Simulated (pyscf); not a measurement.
Optimised with ωB97X-D3(BJ)/def2-SVP in PySCF.

**Question.** Estimate the classical barrier height and the reaction energy of S=GeH₂ + hydrogen (H₂) -> HS–GeH₃ at ωB97M-D3(BJ)/def2-TZVP. The step runs on the singlet surface, breaks H–H and forms H–S, Ge–H; take the separated reactants as zero.

**Answer.** ΔE‡ = 28.1 kcal/mol, ΔE = -33.4 kcal/mol. Zero-point energy shifts the barrier by +2.4 kcal/mol. It is an addition across a multiple bond or ene-type step, with an imaginary mode of 1489i cm⁻¹. At the saddle there is also a short Ge–H contact that neither side keeps. S=GeH₂ lies 9.2 kcal/mol over its isomer HS–GeH: [singlet] (electronic energy, ωB97M-D3(BJ)/def2-TZVP). One saddle was located; it need not be the lowest between these sides. Elements up to Kr have no core potential and no relativistic terms here.
